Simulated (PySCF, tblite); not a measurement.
# C₃H₆O₂: changes of charge, electronic excitations, EPR parameters, part 4 of 4

tblite 0.8.0 and PySCF 2.14.0. Atoms count from 0. The steps go on from the part before.

## Step 28: Single point (C3H6O2+ (doublet)): r2SCAN/ma-def2-TZVP

Geometry: PBE0-D3(BJ)/def2-SVP, that of another charge or spin state.

What the job is given:

```
{"job": {"kind": "sp", "xc": "r2SCAN", "basis": "ma-def2-TZVP", "grid": 3, "scf": {"guess": "1e", "max_cycle": 100, "fallback": true}}, "charge": 1, "multiplicity": 2}
C      1.812162     0.317021     0.126971
O      0.458641     0.255680     0.538601
C     -0.405647    -0.214636    -0.372157
C     -1.809551    -0.208304     0.157585
O     -0.070201    -0.575072    -1.468851
H      1.926915     0.964951    -0.755025
H      2.374584     0.727653     0.973609
H      2.190880    -0.682971    -0.131516
H     -2.463796    -0.749709    -0.534252
H     -2.157671     0.831116     0.254935
H     -1.845588    -0.659396     1.158825
```

What it wrote:

```text
final grid: 129368 points
cycle   1  E = -204.4345662409  dE = -3.567e+00  |g| = 6.394e+00  |ddm| = 9.417e+02
cycle   2  E = -206.5438374465  dE = -2.109e+00  |g| = 1.041e+01  |ddm| = 9.422e+02
cycle   3  E = -240.3766702914  dE = -3.383e+01  |g| = 6.541e+00  |ddm| = 1.108e+01
cycle   4  E = -252.5210731802  dE = -1.214e+01  |g| = 4.794e+00  |ddm| = 4.197e+00
cycle   5  E = -265.7973752767  dE = -1.328e+01  |g| = 2.096e+00  |ddm| = 4.558e+00
cycle   6  E = -265.6063674195  dE =  1.910e-01  |g| = 2.255e+00  |ddm| = 2.069e+00
cycle   7  E = -267.2001360901  dE = -1.594e+00  |g| = 1.259e+00  |ddm| = 1.749e+00
cycle   8  E = -267.7212654256  dE = -5.211e-01  |g| = 7.384e-01  |ddm| = 1.114e+00
cycle   9  E = -267.7145557393  dE =  6.710e-03  |g| = 7.840e-01  |ddm| = 9.669e-01
cycle  10  E = -267.9515664177  dE = -2.370e-01  |g| = 2.208e-01  |ddm| = 4.028e-01
cycle  11  E = -267.9691920330  dE = -1.763e-02  |g| = 1.437e-01  |ddm| = 1.726e-01
cycle  12  E = -267.9774394747  dE = -8.247e-03  |g| = 4.177e-02  |ddm| = 8.727e-02
cycle  13  E = -267.9781253058  dE = -6.858e-04  |g| = 1.465e-02  |ddm| = 3.118e-02
cycle  14  E = -267.9782173690  dE = -9.206e-05  |g| = 4.076e-03  |ddm| = 1.034e-02
cycle  15  E = -267.9782270957  dE = -9.727e-06  |g| = 9.093e-04  |ddm| = 4.247e-03
cycle  16  E = -267.9782275913  dE = -4.956e-07  |g| = 4.069e-04  |ddm| = 1.094e-03
cycle  17  E = -267.9782276897  dE = -9.849e-08  |g| = 1.603e-04  |ddm| = 5.123e-04
cycle  18  E = -267.9782277012  dE = -1.150e-08  |g| = 3.422e-05  |ddm| = 1.256e-04
cycle  19  E = -267.9782277022  dE = -1.005e-09  |g| = 1.725e-05  |ddm| = 5.603e-05
converged SCF energy = -267.9782277022
```

Run time: 65 s. Hardware: 1 thread of Arm Neoverse V2, shared host; peak memory 0.54 GiB.

## Step 29: Single point (C3H6O2): r2SCAN/ma-def2-TZVP

Geometry: PBE0-D3(BJ)/def2-SVP, that of another charge or spin state.

What the job is given:

```
{"job": {"kind": "sp", "xc": "r2SCAN", "basis": "ma-def2-TZVP", "grid": 3, "scf": {"guess": "1e", "max_cycle": 100, "fallback": true}}, "charge": 0, "multiplicity": 1}
C      1.883123     0.290565    -0.204960
O      0.544341     0.341652     0.385501
C     -0.449175    -0.189441    -0.187088
C     -1.805771    -0.144292     0.418545
O     -0.365219    -0.787282    -1.290626
H      1.859732     0.794771    -1.180120
H      2.518505     0.829344     0.503192
H      2.190451    -0.759919    -0.293156
H     -2.562696    -0.624504    -0.216657
H     -2.052602     0.920301     0.571476
H     -1.738508    -0.664968     1.389410
```

What it wrote:

```text
final grid: 129368 points
cycle   1  E = -206.6945514156  dE = -8.991e+00  |g| = 7.934e+00  |ddm| = 1.475e+03
cycle   2  E = -198.4255914419  dE =  8.269e+00  |g| = 1.512e+01  |ddm| = 1.476e+03
cycle   3  E = -228.3187134684  dE = -2.989e+01  |g| = 1.167e+01  |ddm| = 1.194e+01
cycle   4  E = -237.2974888515  dE = -8.979e+00  |g| = 1.013e+01  |ddm| = 8.773e+00
cycle   5  E = -243.9636231049  dE = -6.666e+00  |g| = 9.171e+00  |ddm| = 5.598e+00
cycle   6  E = -250.9599694781  dE = -6.996e+00  |g| = 7.544e+00  |ddm| = 5.270e+00
cycle   7  E = -251.5835967549  dE = -6.236e-01  |g| = 7.518e+00  |ddm| = 4.546e+00
cycle   8  E = -261.6474764906  dE = -1.006e+01  |g| = 4.693e+00  |ddm| = 5.666e+00
cycle   9  E = -264.5120145273  dE = -2.865e+00  |g| = 3.587e+00  |ddm| = 2.569e+00
cycle  10  E = -254.8444147064  dE =  9.668e+00  |g| = 5.522e+00  |ddm| = 3.506e+01
cycle  11  E = -267.7244109924  dE = -1.288e+01  |g| = 1.730e+00  |ddm| = 3.514e+01
cycle  12  E = -267.8158803208  dE = -9.147e-02  |g| = 1.648e+00  |ddm| = 1.919e+00
cycle  13  E = -268.2420454288  dE = -4.262e-01  |g| = 6.592e-01  |ddm| = 1.181e+00
cycle  14  E = -268.3264922185  dE = -8.445e-02  |g| = 2.381e-01  |ddm| = 5.854e-01
cycle  15  E = -268.3376575215  dE = -1.117e-02  |g| = 4.301e-02  |ddm| = 1.870e-01
cycle  16  E = -268.3380213303  dE = -3.638e-04  |g| = 2.031e-02  |ddm| = 6.393e-02
cycle  17  E = -268.3381068583  dE = -8.553e-05  |g| = 5.684e-03  |ddm| = 1.792e-02
cycle  18  E = -268.3381133733  dE = -6.515e-06  |g| = 1.796e-03  |ddm| = 5.887e-03
cycle  19  E = -268.3381141318  dE = -7.585e-07  |g| = 3.210e-04  |ddm| = 1.541e-03
cycle  20  E = -268.3381141536  dE = -2.183e-08  |g| = 1.016e-04  |ddm| = 5.022e-04
cycle  21  E = -268.3381141560  dE = -2.361e-09  |g| = 1.212e-05  |ddm| = 1.003e-04
converged SCF energy = -268.3381141560
```

Wall time 45 s (1 thread of Arm Neoverse V2, shared host); peak memory 0.54 GiB.

## Step 30: Single point (C₃H₆O₂+ (doublet), C[O+]C(C)=O): r2SCAN/ma-def2-TZVP

Geometry: PBE0-D3(BJ)/def2-SVP.

The job, as its differences from that of step 29:

```diff
@@ -1,2 +1,2 @@
-{"job": {"kind": "sp", "xc": "r2SCAN", "basis": "ma-def2-TZVP", "grid": 3, "scf": {"guess": "1e", "max_cycle": 100, "fallback": true}}, "charge": 0, "multiplicity": 1}
+{"job": {"kind": "sp", "xc": "r2SCAN", "basis": "ma-def2-TZVP", "grid": 3, "scf": {"guess": "1e", "max_cycle": 100, "fallback": true}}, "charge": 1, "multiplicity": 2}
 C      1.883123     0.290565    -0.204960
```

What it wrote:

```text
final grid: 129368 points
cycle   1  E = -207.0668050781  dE = -5.682e+00  |g| = 6.151e+00  |ddm| = 2.530e+02
cycle   2  E = -203.6008039168  dE =  3.466e+00  |g| = 1.026e+01  |ddm| = 2.531e+02
cycle   3  E = -235.4179011156  dE = -3.182e+01  |g| = 7.154e+00  |ddm| = 1.049e+01
cycle   4  E = -247.9626418865  dE = -1.254e+01  |g| = 5.665e+00  |ddm| = 6.607e+00
cycle   5  E = -257.6750931545  dE = -9.712e+00  |g| = 4.151e+00  |ddm| = 4.908e+00
cycle   6  E = -260.4550025016  dE = -2.780e+00  |g| = 2.865e+00  |ddm| = 6.635e+00
cycle   7  E = -254.0989993609  dE =  6.356e+00  |g| = 3.516e+00  |ddm| = 7.825e+00
cycle   8  E = -267.6921219427  dE = -1.359e+01  |g| = 6.882e-01  |ddm| = 4.742e+00
cycle   9  E = -267.7367269352  dE = -4.460e-02  |g| = 7.676e-01  |ddm| = 1.004e+00
cycle  10  E = -267.9711658301  dE = -2.344e-01  |g| = 2.026e-01  |ddm| = 5.475e-01
cycle  11  E = -267.9803699210  dE = -9.204e-03  |g| = 1.458e-01  |ddm| = 2.237e-01
cycle  12  E = -267.9879601334  dE = -7.590e-03  |g| = 6.540e-02  |ddm| = 9.512e-02
cycle  13  E = -267.9895369364  dE = -1.577e-03  |g| = 2.268e-02  |ddm| = 4.217e-02
cycle  14  E = -267.9897585189  dE = -2.216e-04  |g| = 6.196e-03  |ddm| = 2.023e-02
cycle  15  E = -267.9897750243  dE = -1.651e-05  |g| = 2.026e-03  |ddm| = 5.099e-03
cycle  16  E = -267.9897770379  dE = -2.014e-06  |g| = 7.254e-04  |ddm| = 1.938e-03
cycle  17  E = -267.9897774578  dE = -4.199e-07  |g| = 1.992e-04  |ddm| = 9.437e-04
cycle  18  E = -267.9897775083  dE = -5.051e-08  |g| = 9.808e-05  |ddm| = 4.085e-04
cycle  19  E = -267.9897775186  dE = -1.028e-08  |g| = 4.629e-05  |ddm| = 1.872e-04
cycle  20  E = -267.9897775216  dE = -3.036e-09  |g| = 2.545e-05  |ddm| = 1.125e-04
converged SCF energy = -267.9897775216
```

Run time: 68 s. Hardware: 1 thread of Arm Neoverse V2, shared host; peak memory 0.54 GiB.

## Step 31: Single point (C₃H₆O₂): r2SCAN/ma-def2-TZVP in dimethylsulfoxide

Geometry: PBE0-D3(BJ)/def2-SVP.

What the job is given:

```
{"job": {"kind": "sp", "xc": "r2SCAN", "basis": "ma-def2-TZVP", "grid": 3, "solvent": "dimethylsulfoxide", "scf": {"guess": "1e", "max_cycle": 100, "fallback": true}}, "charge": 0, "multiplicity": 1}
C      1.812162     0.317021     0.126971
O      0.458641     0.255680     0.538601
C     -0.405647    -0.214636    -0.372157
C     -1.809551    -0.208304     0.157585
O     -0.070201    -0.575072    -1.468851
H      1.926915     0.964951    -0.755025
H      2.374584     0.727653     0.973609
H      2.190880    -0.682971    -0.131516
H     -2.463796    -0.749709    -0.534252
H     -2.157671     0.831116     0.254935
H     -1.845588    -0.659396     1.158825
```

What it wrote:

```text
final grid: 129368 points
cycle   1  E = -220.1225055870  dE = -2.057e+01  |g| = 7.253e+00  |ddm| = 4.116e+03
cycle   2  E = -209.0903771025  dE =  1.103e+01  |g| = 1.482e+01  |ddm| = 4.117e+03
cycle   3  E = -233.6588875112  dE = -2.457e+01  |g| = 1.138e+01  |ddm| = 1.123e+01
cycle   4  E = -240.7310694721  dE = -7.072e+00  |g| = 1.019e+01  |ddm| = 5.551e+00
cycle   5  E = -244.6513888072  dE = -3.920e+00  |g| = 9.349e+00  |ddm| = 2.338e+00
cycle   6  E = -247.9456662955  dE = -3.294e+00  |g| = 8.752e+00  |ddm| = 2.898e+00
cycle   7  E = -251.7514641618  dE = -3.806e+00  |g| = 8.017e+00  |ddm| = 2.075e+00
cycle   8  E = -252.6416594203  dE = -8.902e-01  |g| = 7.840e+00  |ddm| = 5.150e-01
cycle   9  E = -253.8585201510  dE = -1.217e+00  |g| = 7.517e+00  |ddm| = 6.825e-01
cycle  10  E = -225.5113302361  dE =  2.835e+01  |g| = 7.876e+00  |ddm| = 1.786e+02
cycle  11  E = -261.2942323108  dE = -3.578e+01  |g| = 4.778e+00  |ddm| = 1.790e+02
cycle  12  E = -267.9548987260  dE = -6.661e+00  |g| = 1.353e+00  |ddm| = 4.923e+00
cycle  13  E = -268.0248096885  dE = -6.991e-02  |g| = 1.275e+00  |ddm| = 1.679e+00
cycle  14  E = -268.3163902330  dE = -2.916e-01  |g| = 4.772e-01  |ddm| = 8.835e-01
cycle  15  E = -268.3470836907  dE = -3.069e-02  |g| = 2.669e-01  |ddm| = 3.800e-01
cycle  16  E = -268.3573678610  dE = -1.028e-02  |g| = 1.481e-01  |ddm| = 1.992e-01
cycle  17  E = -268.3611355409  dE = -3.768e-03  |g| = 4.476e-02  |ddm| = 1.461e-01
cycle  18  E = -268.3615496628  dE = -4.141e-04  |g| = 4.555e-03  |ddm| = 3.526e-02
cycle  19  E = -268.3615535494  dE = -3.887e-06  |g| = 1.690e-03  |ddm| = 6.302e-03
cycle  20  E = -268.3615541899  dE = -6.404e-07  |g| = 3.049e-04  |ddm| = 1.651e-03
cycle  21  E = -268.3615542131  dE = -2.328e-08  |g| = 4.569e-05  |ddm| = 3.937e-04
cycle  22  E = -268.3615542136  dE = -4.538e-10  |g| = 1.796e-05  |ddm| = 1.642e-04
converged SCF energy = -268.3615542136
```

It took 35 s on 1 thread of Arm Neoverse V2, shared host; peak memory 0.77 GiB.

## Step 32: Single point (C₃H₆O₂+ (doublet), C[O+]C(C)=O): r2SCAN/ma-def2-TZVP in dimethylsulfoxide

Geometry: PBE0-D3(BJ)/def2-SVP.

What the job is given:

```
{"job": {"kind": "sp", "xc": "r2SCAN", "basis": "ma-def2-TZVP", "grid": 3, "solvent": "dimethylsulfoxide", "scf": {"guess": "1e", "max_cycle": 100, "fallback": true}}, "charge": 1, "multiplicity": 2}
C      1.883123     0.290565    -0.204960
O      0.544341     0.341652     0.385501
C     -0.449175    -0.189441    -0.187088
C     -1.805771    -0.144292     0.418545
O     -0.365219    -0.787282    -1.290626
H      1.859732     0.794771    -1.180120
H      2.518505     0.829344     0.503192
H      2.190451    -0.759919    -0.293156
H     -2.562696    -0.624504    -0.216657
H     -2.052602     0.920301     0.571476
H     -1.738508    -0.664968     1.389410
```

What it wrote:

```text
final grid: 129368 points
cycle   1  E = -219.1162205666  dE = -1.557e+01  |g| = 5.663e+00  |ddm| = 1.652e+02
cycle   2  E = -207.4175575513  dE =  1.170e+01  |g| = 1.023e+01  |ddm| = 1.646e+02
cycle   3  E = -236.3216082105  dE = -2.890e+01  |g| = 7.466e+00  |ddm| = 9.907e+00
cycle   4  E = -247.3452240917  dE = -1.102e+01  |g| = 6.066e+00  |ddm| = 7.865e+00
cycle   5  E = -255.6807187241  dE = -8.335e+00  |g| = 4.606e+00  |ddm| = 2.698e+00
cycle   6  E = -261.3787139278  dE = -5.698e+00  |g| = 3.123e+00  |ddm| = 3.236e+00
cycle   7  E = -263.2904073328  dE = -1.912e+00  |g| = 2.454e+00  |ddm| = 3.505e+00
cycle   8  E = -267.2696788803  dE = -3.979e+00  |g| = 1.247e+00  |ddm| = 2.630e+00
cycle   9  E = -267.3264403501  dE = -5.676e-02  |g| = 1.336e+00  |ddm| = 1.350e+00
cycle  10  E = -268.0559241096  dE = -7.295e-01  |g| = 2.349e-01  |ddm| = 8.093e-01
cycle  11  E = -268.0696027077  dE = -1.368e-02  |g| = 1.843e-01  |ddm| = 2.497e-01
cycle  12  E = -268.0821296457  dE = -1.253e-02  |g| = 4.924e-02  |ddm| = 1.067e-01
cycle  13  E = -268.0830441304  dE = -9.145e-04  |g| = 1.602e-02  |ddm| = 3.413e-02
cycle  14  E = -268.0831639672  dE = -1.198e-04  |g| = 4.216e-03  |ddm| = 1.384e-02
cycle  15  E = -268.0831719784  dE = -8.011e-06  |g| = 1.611e-03  |ddm| = 3.876e-03
cycle  16  E = -268.0831735018  dE = -1.523e-06  |g| = 4.547e-04  |ddm| = 1.581e-03
cycle  17  E = -268.0831736573  dE = -1.554e-07  |g| = 2.507e-04  |ddm| = 6.118e-04
cycle  18  E = -268.0831736937  dE = -3.642e-08  |g| = 1.312e-04  |ddm| = 2.832e-04
cycle  19  E = -268.0831737012  dE = -7.539e-09  |g| = 2.779e-05  |ddm| = 9.423e-05
converged SCF energy = -268.0831737012
```

Run time: 54 s. Hardware: 1 thread of Arm Neoverse V2, shared host; peak memory 0.77 GiB.

## Step 33: Changes of charge: r2SCAN/ma-def2-TZVP

This step combines the energies above: geometries from PBE0-D3(BJ)/def2-SVP, zero-point and thermal terms from PBE0-D3(BJ)/def2-SVP.

What the job is given:

```
{"job": {"kind": "rx", "dirs": [1], "geom": {"xc": "PBE0", "basis": "def2-SVP", "d3": "d3bj", "grid": 1}, "hess": 1, "level": {"xc": "r2SCAN", "basis": "ma-def2-TZVP", "grid": 3, "scf": {"guess": "1e", "max_cycle": 100, "fallback": true}, "solvents": ["dimethylsulfoxide"]}}, "charge": 0, "multiplicity": 1}
C      1.812162     0.317021     0.126971
O      0.458641     0.255680     0.538601
C     -0.405647    -0.214636    -0.372157
C     -1.809551    -0.208304     0.157585
O     -0.070201    -0.575072    -1.468851
H      1.926915     0.964951    -0.755025
H      2.374584     0.727653     0.973609
H      2.190880    -0.682971    -0.131516
H     -2.463796    -0.749709    -0.534252
H     -2.157671     0.831116     0.254935
H     -1.845588    -0.659396     1.158825
```

Output (the driver's rows laid out field by field):

```text
ionisation and electron attachment, r2SCAN/ma-def2-TZVP // PBE0-D3(BJ)/def2-SVP

row 1
  change                  oxidation
  charge                  1
  multiplicity            2
  vertical_ev             10.2082
  vertical_s2             0.756
  formula                 C3H6O2
  smiles                  C[O+]C(C)=O
  kept                    yes
  pieces                  1
  point_group             C1
  adiabatic_electronic_ev 9.894
  adiabatic_ev            9.837
  free_energy_ev          9.8136
  s2                      0.756
  bonds_moved             1 2 1.341 1.264; 2 4 1.202 1.258; 0 1 1.416 1.464; 2 3 1.501 1.486
  spin_on                 4 O 0.888; 3 C 0.102
  charge_moved            4 O 0.443; 1 O 0.147
  vertical_back_ev        9.4787
  relaxation_parent_ev    0.4152
  relaxation_ion_ev       0.3143
  reorganisation_ev       0.7295
  solution                solvent dimethylsulfoxide, absolute_potential_v 7.4948, solvation_parent_kj -21.48, solvation_ion_kj -245.21
```

It took 5.1 min on 1 thread of Arm Neoverse V2, shared host; peak memory 0.77 GiB.

Energy taken up on oxidation, or given off on reduction (eV; adiabatic with zero-point energy):

| change | product | vertical | adiabatic | free energy | reorganisation | ⟨S²⟩ |
| --- | --- | --- | --- | --- | --- | --- |
| oxidation (multiplicity 2) | C[O+]C(C)=O | 10.21 | 9.84 | 9.81 | 0.73 | 0.76 |

On oxidation to multiplicity 2 charge changes most on O4 (+0.44 e), O1 (+0.15 e); the spin sits on O4 (0.89), C3 (0.10); the bond O1–C2 goes from 1.341 to 1.264 Å; the absolute potential is 7.49 V in dimethylsulfoxide.

## Step 34: Outcome

What follows sums up all 4 parts.

| quantity | value |
| --- | --- |
| strongest single infrared mode (GFN2-xTB) | 1784 cm⁻¹, 462 km/mol |
| zero-point energy (GFN2-xTB) | 54.3 kcal/mol |
| point group | C1 |
| rotational constants (main isotopes) | 10.32, 4.21, 3.11 GHz |
| ionisation energy (wB97X-D3(BJ)/ma-def2-TZVP) | vertical 10.53 eV, adiabatic 10.11 eV |
| lowest singlet (CAM-B3LYP/def2-SVPD) | 5.97 eV (208 nm), f = 0.001 |
| brightest single state of those computed | state 3, 8.25 eV, f = 0.136 |
| ionisation energy (LDA/ma-def2-TZVP) | vertical 10.46 eV, adiabatic 10.21 eV |
| ionisation energy (r2SCAN/ma-def2-TZVP) | vertical 10.21 eV, adiabatic 9.84 eV |

What this shows: The lowest mode is imaginary (26i cm⁻¹), so the xTB geometry is not a minimum. The strongest single mode, at 1784 cm⁻¹, moves mainly C2 and O4. GFN2-xTB is a fitted tight-binding method: band positions and strengths are rough. Its intensities can rank the bands wrongly. The optimisation took 7 steps and gained 0.044 eV; among the close pairs (by a distance rule), C3–H10 changed most, from 1.085 to 1.099 Å (PBE0/def2-SVP). At wB97X-D3(BJ)/ma-def2-TZVP, relaxation with the zero-point term after oxidation moves the energy taken up from 10.53 eV (vertical) to 10.11 eV (adiabatic, with zero-point energy). The lowest singlet, at 5.97 eV, is HOMO→LUMO+1 0.94 and is weak; of the 6 states computed, the strongest absorption comes from state 3 at 8.25 eV.
